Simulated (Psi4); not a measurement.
# BClO (SMILES O=BCl): wB97X-D/cc-pV(D+d)Z (sweep point 2)

We compute a geometry optimisation of BClO. 

Program for the calculation: Psi4 1.11.

## Step 1: Starting point

BClO: 3 atoms, total charge 0, spin state singlet. SMILES: `O=BCl`. Geometry: a GFN2-xTB relaxation, a rough one for these elements and not checked as a minimum. The run starts from this shape.

Bond lengths: O1–B2 1.193 Å, B2–Cl3 1.639 Å. Angles: O1–B2–Cl3 179.9°.

## Step 2: A structure relaxation at wB97X-D/cc-pV(D+d)Z (sweep point 2)

Input file bclo.inp:

```
memory 1600 mb

molecule geom {
  0 1
  O      1.019560     0.606200     0.626990
  B      0.113080     0.066620     0.069470
  Cl    -1.132640    -0.672810    -0.696460
  symmetry c1
}

set {
  puream true
  scf_type pk
  dft_radial_points 99
  dft_spherical_points 590
  g_convergence gau_tight
  geom_maxiter 50
}

optimize('wb97x-d/cc-pV(D+d)Z')
print_variables()
```

Started as:

```bash
$ psi4 bclo.inp bclo.out -n 1
```

bclo.out:

```text
Psi4 1.11 release

gradient() will perform analytic gradient computation.

   => Loading Basis Set <=

    Name: CC-PV(D+D)Z
    Role: ORBITAL
    Keyword: BASIS

   => WB97X-D: Empirical Dispersion <=

    Chai and Head-Gordon Dispersion Correction

        s6 =       1.000000

         ---------------------------------------------------------
                                   SCF
                              RKS Reference
                        1 Threads,   1525 MiB Core
         ---------------------------------------------------------

  ==> Geometry <==

    Molecular point group: c1
    Full point group: Cs

    Geometry (in Angstrom), charge = 0, multiplicity = 1:

       Center              X                  Y                   Z               Mass
    ------------   -----------------  -----------------  -----------------  -----------------
         O            1.612643100600     0.821565702076     0.000000000000    15.994914619570
         B            0.549785929334     0.279333509479     0.000000000000    11.009305360000
         CL          -0.910720468132    -0.463731003979    -0.000000000000    34.968852682000

  Running in c1 symmetry.

[... 169 lines left out ...]
    Final Occupation by Irrep:
[... 219 lines left out ...]
    Weights Tolerance      =       1.00E-15
[... 83 lines left out ...]
    Final Occupation by Irrep:
[... 188 lines left out ...]
    Weights Tolerance      =       1.00E-15
[... 71 lines left out ...]
    DFT Exchange-Correlation Energy =     -29.5201018191634788
[... 221 lines left out ...]
   @RKS iter   3:  -560.26360697447728   -5.17209e+00   7.29197e-03 ADIIS/DIIS
[... 30 lines left out ...]
    DFT Exchange-Correlation Energy =     -29.5197952048321781
[... 199 lines left out ...]
   @RKS iter   3:  -560.32699869248859   -1.57229e-08   3.56693e-07 DIIS
[... 84 lines left out ...]
    Weights Tolerance      =       1.00E-15
[... 178 lines left out ...]
    One-Electron Energy =                -908.4728485180597772
[... 155 lines left out ...]
  "SCF TOTAL ENERGY"                     =>    -560.326998686673
[... 6 lines left out ...]
  Array Variable Map:
  ----------------------------------------------------------------------------
  "-D GRADIENT"                          =>       0.000000004392 ... -0.000123953045 3 by 3
  "CURRENT DIPOLE"                       =>      -0.000007213193 ... 0.943804609520 1 by 3
  "CURRENT GRADIENT"                     =>       0.000002913191 ... 0.000126977636 3 by 3
  "DFT TOTAL GRADIENT"                   =>       0.000002913191 ... 0.000126977636 3 by 3
  "SCF DIPOLE"                           =>      -0.000007213193 ... 0.943804609520 1 by 3
  "SCF TOTAL ENERGIES"                   =>    -560.326986524497 ... -560.326998686673 1 by 6
  "SCF TOTAL GRADIENT"                   =>       0.000002913191 ... 0.000126977636 3 by 3

    Psi4 run time: 0:01:00.91

[set-up sections that repeat, and orbital energies of the middle runs, are left out above]
```

Standard output:

```text
Optimizer: Optimization complete!
```

It took 62 s on 1 thread of Intel Xeon Platinum 8488C (Sapphire Rapids), shared host; peak memory 0.59 GiB.

The path in brief:

```
step  energy from the first frame kept (eV)  largest force (eV/Å)
   0                                 0.0000                1.9113
   1                                -0.0563                0.3258
   2                                -0.0580                0.0732
   3                                -0.0581                0.0197
   4                                -0.0581                0.0084
   5                                -0.0581                0.0068
```

After the run. Bond lengths: O1–B2 1.206 Å, B2–Cl3 1.694 Å. Angles: O1–B2–Cl3 180.0°.

## Step 3: Summary of results

Level: wB97X-D/cc-pV(D+d)Z (sweep point 2).

```
               quantity          value
total energy at the end  -560.32700 Eh
          dipole moment         2.40 D
            HOMO energy      -11.75 eV
            LUMO energy        2.32 eV
          HOMO–LUMO gap       14.06 eV
      dispersion energy   -0.36 kJ/mol
```

**Reading.** At the final geometry: Bond lengths: O1–B2 1.206 Å, B2–Cl3 1.694 Å. Angles: O1–B2–Cl3 180.0°. The optimisation took 6 steps and changed the energy by -0.058 eV.
